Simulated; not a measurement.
This script for a geometry optimisation of C3H4FNS, SMILES CN=C=C(F)S with the program's Python interface holds a mistake.

`run_opt.py`:
```python
'''Relax the C3H4FNS molecule.'''

import dft as az
from ase import Atoms
import numpy as np
import pandas as pd

atoms = Atoms(['C', 'N', 'C', 'C', 'F', 'S', 'H', 'H', 'H', 'H'], positions=[
    (-0.015, -1.5172, 1.1858),
    (0.1431, -1.3708, -0.2735),
    (0.0861, -0.2687, -0.707),
    (0.1652, 0.9476, -1.1794),
    (0.276, 1.135, -2.5151),
    (-0.1779, 2.3026, -0.1455),
    (0.0072, -2.5243, 1.4693),
    (-1.0087, -1.0693, 1.4595),
    (0.7186, -0.9223, 1.7751),
    (-0.1115, 3.2362, -1.0662),
])
molecule = az.Crystal.molecule_from_ase(atoms)

setup = (
    molecule
    .basis(gaussian='6-31G*')
    .functional('r2scan', dispersion='d4')
)
symbols = [site.symbol for site in molecule.cartesian_sites]
start = np.array([site.position_ang for site in molecule.cartesian_sites], dtype=float)
def progress(event):
    if event['event'] == 'relax_step':
        row = event['data']
        print(f'step {row["step"]:3d}  E = {row["lagrangian_ev"]:.6f} eV  largest force component {row["allowed_force_max_ev_ang"]:.4f} eV/A')


rep = setup.relax(force_tolerance=0.02, max_steps=30).session().plan().execute(on_event=progress).report
end = np.array(rep['positions_ang'])

print('reference energy %16.6f eV' % rep['reference_energy_ev'])
print('total energy     %16.6f eV' % rep['free_energy_ev'])
print('occupied orbitals outside the frozen core (up, down):', rep['n_occupied'], ' frozen:', rep['n_frozen'], ' virtual:', rep['n_virtual'])

print('final positions (A) and the move of each atom')
for symbol, xyz, old in zip(symbols, end, start):
    print(f'{symbol:2s} {xyz[0]:10.5f} {xyz[1]:10.5f} {xyz[2]:10.5f}   {np.linalg.norm(xyz - old):7.4f}')

charges = rep['charge_distribution']
table = pd.DataFrame({'atom': symbols, 'mulliken': charges['mulliken_charges_e'], 'lowdin': charges['lowdin_charges_e']})
print(table.round(3).to_string())
print('dipole (e A):', np.round(charges['dipole_moment_e_ang'], 4) + 0.0)
with open('c3h4fns_opt.xyz', 'w') as handle:
    handle.write(f'{len(symbols)}\nrelaxed C3H4FNS\n')
    handle.writelines(f'{s:2s} {x:11.6f} {y:11.6f} {z:11.6f}\n' for s, (x, y, z) in zip(symbols, end))
```

Running `python run_opt.py` prints:
```text
Traceback (most recent call last):
  File "run_opt.py", line 24, in <module>
    .basis(gaussian='6-31G*')
     ^^^^^
AttributeError: 'Crystal' object has no attribute 'basis'
```

Why does it end like this?

The fault: settings are called on the crystal, without .calculation(). The cap on steps that the faulty run carried goes too. The correction:

```diff
--- before
+++ after
@@ -22,3 +22,3 @@
 setup = (
-    molecule
+    molecule.calculation()
     .basis(gaussian='6-31G*')
@@ -34,3 +34,3 @@
 
-rep = setup.relax(force_tolerance=0.02, max_steps=30).session().plan().execute(on_event=progress).report
+rep = setup.relax(force_tolerance=0.02).session().plan().execute(on_event=progress).report
 end = np.array(rep['positions_ang'])
```

With that change:

`python run_opt.py` gives:
```text
step   1  E = -18208.693630 eV  largest force component 2.9018 eV/A
step   2  E = -18209.257703 eV  largest force component 1.9803 eV/A
step   3  E = -18209.615767 eV  largest force component 2.1505 eV/A
step   4  E = -18210.089161 eV  largest force component 1.9388 eV/A
step   5  E = -18210.456269 eV  largest force component 1.5730 eV/A
step   6  E = -18210.701789 eV  largest force component 0.9691 eV/A
step   7  E = -18210.815500 eV  largest force component 0.8881 eV/A
step   8  E = -18210.898514 eV  largest force component 0.3472 eV/A
step   9  E = -18210.856689 eV  largest force component 1.0072 eV/A
step  10  E = -18210.916570 eV  largest force component 0.1482 eV/A
step  11  E = -18210.914272 eV  largest force component 0.3701 eV/A
step  12  E = -18210.919872 eV  largest force component 0.0854 eV/A
step  13  E = -18210.923554 eV  largest force component 0.1277 eV/A
step  14  E = -18210.924531 eV  largest force component 0.0577 eV/A
step  15  E = -18210.899186 eV  largest force component 1.0594 eV/A
step  16  E = -18210.924823 eV  largest force component 0.0223 eV/A
step  17  E = -18210.924867 eV  largest force component 0.0059 eV/A
reference energy    -18210.871429 eV
total energy        -18210.924875 eV
occupied orbitals outside the frozen core (up, down): [27, 27]  frozen: 0  virtual: [75, 75]
final positions (A) and the move of each atom
C    -0.05891   -1.60634    1.22214    0.1058
N    -0.62420   -0.93742    0.05238    0.9396
C    -0.09631    0.03483   -0.47643    0.4226
C     0.35391    1.09950   -1.11980    0.2495
F     1.19443    0.94457   -2.18321    0.9950
S     0.02980    2.72097   -0.56061    0.6249
H     0.08431   -2.66280    0.97185    0.5221
H    -0.79799   -1.55513    2.02904    0.7777
H     0.88991   -1.16957    1.55814    0.3709
H    -0.89186    3.08018   -1.49050    0.9018
  atom  mulliken  lowdin
0    C    -0.400  -0.250
1    N    -0.480  -0.019
2    C     0.412  -0.068
3    C     0.018  -0.312
4    F    -0.264   0.013
5    S    -0.014   0.172
6    H     0.208   0.137
7    H     0.208   0.138
8    H     0.184   0.123
9    H     0.125   0.067
dipole (e A): [-0.0883 -0.1873  0.3145]
```

It writes `c3h4fns_opt.xyz`:
```text
10
relaxed C3H4FNS
C    -0.058914   -1.606339    1.222142
N    -0.624195   -0.937417    0.052383
C    -0.096310    0.034829   -0.476431
C     0.353911    1.099500   -1.119798
F     1.194433    0.944572   -2.183214
S     0.029800    2.720971   -0.560610
H     0.084313   -2.662800    0.971846
H    -0.797990   -1.555126    2.029043
H     0.889910   -1.169567    1.558137
H    -0.891859    3.080177   -1.490498
```

What to keep in mind:
- Total energies depend on the basis set; only differences at equal settings carry meaning.
- The end point is the stationary point reached from this start; no frequency run checks that it is a minimum, and the basis set is modest.
- The Löwdin charges here are taken after orthogonalising the functions within each atom; they differ from plain Löwdin charges, and their signs can be unphysical.
- Total less reference energy is the dispersion correction.
- Finished in 76 s on 1 thread of Intel(R) Xeon(R) 6975P-C (Granite Rapids), on a shared host, peak memory 0.33 GiB.

(Lines on the test bed's own set-up are left out of the output.)
